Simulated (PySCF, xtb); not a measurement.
One start, two levels: SiH2, start shape: bent 90.

```xyz
3

Si    -0.2132    -0.4519    -0.4757
H      0.0520     0.9873    -0.4610
H      0.1612    -0.5354     0.9367
```
Charge 0, spin multiplicity 1.

With GFN2-xTB in xtb 6.7.1 the first stationary point (minimum) lies 0.98 kcal/mol below the start; the intended bonds are there, in a shape that is bent, 97°; point group C2v.

**Question.** What does PBE-D3(BJ)/def2-SVP, restricted, density fitting in PySCF 2.14.0 give from the same start?

**Answer.** The same connectivity: the first stationary point (minimum) lies 2.69 kcal/mol below the start; the intended bonds are there, in a shape that is bent, 90°; point group C2v.
Distances (Å): Si1–H2 1.549, Si1–H3 1.549; angles (°): H2–Si1–H3 90.5.  Bonds are judged by distance (1.2 times the sum of covalent radii, 1.32 for bridging hydrogen, 1.5 where pieces are held stiffly; atoms across a flat four-ring of two O, N, S or halogen bridges, and doubly bridged s-block atoms, are not joined).
